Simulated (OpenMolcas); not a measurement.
**triplet [NH4]+, step by step**

We compute a single-point energy (UHF/STO-3G), then the energy (CASSCF(2,2)/STO-3G), then a single-point energy (CASPT2(2,2)/STO-3G), then the energy (SC-NEVPT2(2,2)/STO-3G), then the energy (MRCI(2,2)/STO-3G) of triplet [NH4]+. 

Program for the calculation: OpenMolcas 26.06.

## (1) The system as given

[NH4]+ has 5 atoms, charge +1, and is taken as a triplet. As SMILES of the parent species, `[NH4+]`. The shape is that of a PBE0-D4/def2-TZVP optimisation. That shape belongs to the parent species and isn't relaxed for this state.

Bond lengths: N1–H2 1.024 Å, N1–H3 1.024 Å, N1–H4 1.024 Å, N1–H5 1.024 Å. Angles: H2–N1–H3 109.5°, H2–N1–H4 109.5°, H2–N1–H5 109.5°, H3–N1–H4 109.5°, H3–N1–H5 109.5°, H4–N1–H5 109.5°.

## (2) The energy at UHF/STO-3G (run 1)

step1.input reads:

```
* H4N Hartree-Fock

&gateway
 baslib = $CurrDir
 coord
 5
 angstrom
 N        0.000010       0.000010       0.000000
 H        0.453330      -0.447860       0.801010
 H       -0.972430       0.216180       0.235210
 H        0.023940      -0.633460      -0.803650
 H        0.495160       0.865130      -0.232580
 basis = STO-3G
 group = NoSym

&seward

&scf
 uhf
 charge = 1
 spin = 3
 scramble = 0.25
 prorbitals = 1 1
```

The basis set STO-3G is read from a file made from the Basis Set Exchange's data (not shown).

Launch:

```
$ export MOLCAS_MEM=1860
$ pymolcas step1.input > step1.log
```

Output:

```text
--- Start Module: gateway ---
[...]
--- Stop Module: gateway /rc=_RC_ALL_IS_WELL_ ---
--- Start Module: seward ---
[...]
      Basis functions            9
--- Stop Module: seward /rc=_RC_ALL_IS_WELL_ ---
--- Start Module: scf ---
[...]
       Convergence after  17 Iterations
[...]
::    Total SCF energy                                -55.2023318178
[...]
      Total spin, S                                     1.0033445154
[...]
      Total electronic charge=   10.000000
      Total            charge=    1.000000
[...]
      Dipole Moment (debye):
      Origin of the operator (angstrom)=    0.0000    0.0000   -0.0000
                   X= -5.0309E-02               Y=  1.3308E+00               Z=  1.6885E+00           Total=  2.1505E+00
      Center of Charge (angstrom)
[...]
--- Stop Module: scf /rc=_RC_ALL_IS_WELL_ ---
[...]
```

It took 1.8 s on 1 thread of Arm Neoverse V1, shared host; peak memory 0.37 GiB.

## (3) A single-point energy at CASSCF(2,2)/STO-3G (run 2)

step2.inp reads:

```
&gateway
 baslib=$CurrDir
 coord
 5
 angstrom
 N        0.000010       0.000010       0.000000
 H        0.453330      -0.447860       0.801010
 H       -0.972430       0.216180       0.235210
 H        0.023940      -0.633460      -0.803650
 H        0.495160       0.865130      -0.232580
 basis=STO-3G
 group=NoSym

&seward

&rasscf
 fileorb=$CurrDir/step1.UnaOrb
 spin=3
 nactel=2 0 0
 inactive=4
 ras2=2
 orblisting=Nothing
 orbappear=Compact
```

The basis set STO-3G is read from a file made from the Basis Set Exchange's data (not shown).

Launch:

```
$ export MOLCAS_MEM=1860
$ pymolcas step2.inp > step2.log
```

Output:

```text
--- Start Module: gateway ---
[...]
--- Stop Module: gateway /rc=_RC_ALL_IS_WELL_ ---
--- Start Module: seward ---
[...]
      Basis functions            9
--- Stop Module: seward /rc=_RC_ALL_IS_WELL_ ---
--- Start Module: rasscf ---
[...]
      Number of active orbitals                  2
[...]
      Spin quantum number                      1.0
[...]
      Active orbitals                            2
[...]
      Number of CSFs                             1
[...]
      Number of root(s) required                 1
[...]
      Convergence after  8 iterations
[...]
      printout of CI-coefficients larger than  0.05 for root  1
      energy=     -55.199669
      conf/sym  11     Coeff  Weight
             1  uu   1.00000 1.00000
      Natural orbitals and occupation numbers for root  1
      sym 1:   1.000000   1.000000
      ************************************************************************************************************************
      *                                                    Final results                                                     *
[...]
::    RASSCF root number  1 Total energy:    -55.19966870
[...]
      Total electronic charge=   10.000000
      Total            charge=    1.000000
[...]
      Dipole Moment (debye):
      Origin of the operator (angstrom)=    0.0000    0.0000   -0.0000
                   X= -5.0537E-02               Y=  1.3369E+00               Z=  1.6962E+00           Total=  2.1603E+00
      Center of Charge (angstrom)
[...]
--- Stop Module: rasscf /rc=_RC_ALL_IS_WELL_ ---
[...]
```

Wall time 1.7 s (1 thread of Arm Neoverse V1, shared host); peak memory 0.37 GiB.

## (4) A single-point energy at CASPT2(2,2)/STO-3G (run 3)

step3.inp reads:

```
&GATEWAY
 BasLib
 $CurrDir
 Coord
 5
 angstrom
 N        0.000010       0.000010       0.000000
 H        0.453330      -0.447860       0.801010
 H       -0.972430       0.216180       0.235210
 H        0.023940      -0.633460      -0.803650
 H        0.495160       0.865130      -0.232580
 Basis
 STO-3G
 Group
 NoSym

&SEWARD

&RASSCF
 FileOrb
 $CurrDir/step2.RasOrb
 Spin
 3
 Nactel
 2 0 0
 Inactive
 4
 Ras2
 2
 OrbListing
 Nothing
 OrbAppear
 Compact

&CASPT2
 Imaginary
 0.1
 Frozen
 1
```

The basis set STO-3G is read from a file made from the Basis Set Exchange's data (not shown).

Launch:

```
$ export MOLCAS_MEM=1860
$ pymolcas step3.inp > step3.log
```

Output:

```text
--- Start Module: gateway ---
[...]
--- Stop Module: gateway /rc=_RC_ALL_IS_WELL_ ---
[...]
      Basis functions            9
[...]
--- Start Module: rasscf ---
[...]
      Number of active orbitals                  2
[...]
      Spin quantum number                      1.0
[...]
      Active orbitals                            2
[...]
      Number of CSFs                             1
[...]
      Number of root(s) required                 1
[...]
      Convergence after  4 iterations
[...]
      printout of CI-coefficients larger than  0.05 for root  1
      energy=     -55.199669
      conf/sym  11     Coeff  Weight
             1  uu   1.00000 1.00000
      Natural orbitals and occupation numbers for root  1
      sym 1:   1.000000   1.000000
      ************************************************************************************************************************
      *                                                    Final results                                                     *
[...]
::    RASSCF root number  1 Total energy:    -55.19966870
[...]
      Total electronic charge=   10.000000
      Total            charge=    1.000000
[...]
      Dipole Moment (debye):
      Origin of the operator (angstrom)=    0.0000    0.0000   -0.0000
                   X= -5.0537E-02               Y=  1.3368E+00               Z=  1.6962E+00           Total=  2.1603E+00
      Center of Charge (angstrom)
[...]
--- Stop Module: rasscf /rc=_RC_ALL_IS_WELL_ ---
--- Start Module: caspt2 ---
[...]
      E2 (Variational):          -0.0432079061
      Total energy:             -55.2428766023
[...]
      Reference weight:           0.98381
[...]
::    CASPT2 Root  1     Total energy:    -55.24287660
[...]
--- Stop Module: caspt2 /rc=_RC_ALL_IS_WELL_ ---
[...]
```

Run time: 1.7 s. Hardware: 1 thread of Arm Neoverse V1, shared host; peak memory 0.37 GiB.

## (5) The energy at SC-NEVPT2(2,2)/STO-3G (run 4)

step4.inp reads:

```
&GATEWAY
  BasLib = $CurrDir
  Coord
  5
  angstrom
  N        0.000010       0.000010       0.000000
  H        0.453330      -0.447860       0.801010
  H       -0.972430       0.216180       0.235210
  H        0.023940      -0.633460      -0.803650
  H        0.495160       0.865130      -0.232580
  Basis = STO-3G
  Group = NoSym

&SEWARD

&RASSCF
  FileOrb = $CurrDir/step2.RasOrb
  Spin = 3
  Nactel = 2 0 0
  Inactive = 4
  Ras2 = 2
  OrbListing = Nothing
  OrbAppear = Compact

&CASPT2
  SC-NEVPT2
  Frozen = 1
```

The basis set STO-3G is read from a file made from the Basis Set Exchange's data (not shown).

Launch:

```
$ export MOLCAS_MEM=1860
$ pymolcas step4.inp > step4.log
```

Output:

```text
--- Start Module: gateway ---

                                              &GATEWAY

                       available to each process: 1.9 GB of memory, 1 thread

 Basis Set     1 Label: N.STO-3G
 Basis set is read from library:.
 basistype.tbl is not found

 Basis Set     2 Label: H.STO-3G
 Basis set is read from library:.
 basistype.tbl is not found

++    Symmetry information:
      ---------------------

                    Character Table for C1

[... 216 lines left out ...]
      Note: transformation to natural orbitals
[... 7 lines left out ...]
      Natural orbitals and occupation numbers for root  1
[... 20 lines left out ...]
      Final state energy(ies):
[... 62 lines left out ...]
      Natural orbitals for root   1 are written to the RASORB.1 file
[... 75 lines left out ...]
 Compute H0 matrices for state    1
[... 14 lines left out ...]
--- Stop Module: caspt2 /rc=-6 ---

.########################.
.# Non-zero return code #.
.########################.

    Timing: Wall=1.49 User=1.07 System=0.41
```

Run time: 1.8 s. Hardware: 1 thread of Arm Neoverse V1, shared host; peak memory 0.37 GiB.

The run ended with an error.

## (6) The energy at MRCI(2,2)/STO-3G (run 5)

step5.inp reads:

```
&GATEWAY
  BasLib
  $CurrDir
  Coord
  5
  angstrom
  N        0.000010       0.000010       0.000000
  H        0.453330      -0.447860       0.801010
  H       -0.972430       0.216180       0.235210
  H        0.023940      -0.633460      -0.803650
  H        0.495160       0.865130      -0.232580
  Basis
  STO-3G
  Group
  NoSym

&SEWARD

&RASSCF
  FileOrb
  $CurrDir/step2.RasOrb
  Spin
  3
  Nactel
  2 0 0
  Inactive
  4
  Ras2
  2
  OrbListing
  Nothing
  OrbAppear
  Compact

&MOTRA
  LumOrb
  Frozen
  1

&GUGA
  Electrons
  8
  Spin
  3
  Inactive
  3
  Active
  2
  CIAll
  1

&MRCI
  SDCI
```

The basis set STO-3G is read from a file made from the Basis Set Exchange's data (not shown).

Launch:

```
$ export MOLCAS_MEM=1860
$ pymolcas step5.inp > step5.log
```

Output:

```text
--- Start Module: gateway ---
[...]
--- Stop Module: gateway /rc=_RC_ALL_IS_WELL_ ---
[...]
      Basis functions            9
[...]
      Number of active orbitals                  2
[...]
      Spin quantum number                      1.0
[...]
      Active orbitals                            2
[...]
      Number of CSFs                             1
[...]
      Number of root(s) required                 1
[...]
      Convergence after  4 iterations
[...]
      printout of CI-coefficients larger than  0.05 for root  1
      energy=     -55.199669
      conf/sym  11     Coeff  Weight
             1  uu   1.00000 1.00000
      Natural orbitals and occupation numbers for root  1
      sym 1:   1.000000   1.000000
      ************************************************************************************************************************
      *                                                    Final results                                                     *
[...]
::    RASSCF root number  1 Total energy:    -55.19966870
[...]
      Dipole Moment (debye):
      Origin of the operator (angstrom)=    0.0000    0.0000   -0.0000
                   X= -5.0537E-02               Y=  1.3368E+00               Z=  1.6962E+00           Total=  2.1603E+00
      Center of Charge (angstrom)
[...]
--- Start Module: guga ---
[...]
--- Stop Module: guga /rc=_RC_ALL_IS_WELL_ ---
--- Start Module: mrci ---
[...]
       (But an ACPF correction will be computed)
       USE THE DEFAULT ACPF G-VALUE GFAC=  0.25000000000000000
[...]
                      CI ENERGY:   -55.26670042
[...]
                ACPF CORRECTION:    -0.01353658
[...]
      Total electronic charge=   10.000000
      Total            charge=    1.000000
[...]
     ACPF CORRECTION:     -0.01353658
[...]
  CI State   1     Total energy:    -55.26670042     QDav:     -0.01935140     QACPF:     -0.01353658
[...]
```

Wall time 1.8 s (1 thread of Arm Neoverse V1, shared host); peak memory 0.37 GiB.

## (7) Results

| quantity | value |
| --- | --- |
| run 1, UHF/STO-3G: total energy | -55.20233 Eh |
| run 1, UHF/STO-3G: HOMO energy (highest over α and β) | -9.41 eV |
| run 1, UHF/STO-3G: ⟨S²⟩ | 2.010 |
| run 2, CASSCF(2,2)/STO-3G: total energy | -55.19967 Eh |
| run 3, CASPT2(2,2)/STO-3G: total energy | -55.24288 Eh |
| run 5, MRCI(2,2)/STO-3G: total energy | -55.26670 Eh |
| run 4, SC-NEVPT2(2,2)/STO-3G | no result (crashed) |

**Reading.** Mulliken charges (run 1, UHF/STO-3G) run from -0.16 on N1 to +0.38 on H2. Mulliken charges (run 2, CASSCF(2,2)/STO-3G) run from -0.16 on N1 to +0.38 on H2; they depend strongly on the basis. Mulliken charges (run 5, MRCI(2,2)/STO-3G) of the CASSCF density run from -0.16 on N1 to +0.38 on H2. 1 of the 5 runs did not end normally.
